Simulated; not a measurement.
Spectroscopic constants of Li₂, closed-shell singlet (the spin of the measured ground state).

D_e counts from the fitted minimum to each atom's lowest state at the same level, without counterpoise. The singlet is restricted.

Cores are frozen in the correlated methods. CBS: X⁻³ extrapolation of the correlation energy, Hartree–Fock from the larger set.

Programs: an electronic-structure code with Gaussian orbitals.

The comparison value is 1.056 eV (measured D0 [from 0 K enthalpies of formation in NIST CCCBDB] plus the zero-point energy at CCSD(T)/CBS(aug-cc-pVQZ, aug-cc-pV5Z); spin–orbit terms not removed).

Order these levels by the size of their error in the bond energy D_e, smallest first: CAM-B3LYP/def2-TZVPP, CCSD/aug-cc-pVTZ, PBE/def2-TZVPP, B97M-V/def2-TZVPP, wB97X-V/def2-TZVPP. Give each level's value less the comparison value.

CCSD/aug-cc-pVTZ (-0.025 eV), B97M-V/def2-TZVPP (-0.138 eV), CAM-B3LYP/def2-TZVPP (-0.160 eV), wB97X-V/def2-TZVPP (-0.170 eV), PBE/def2-TZVPP (-0.198 eV)

Doubts at one or more of the structures used: a restricted determinant that unrestricted orbitals would lower (CCSD/aug-cc-pVTZ, CCSD(T)/CBS(aug-cc-pVQZ, aug-cc-pV5Z)).
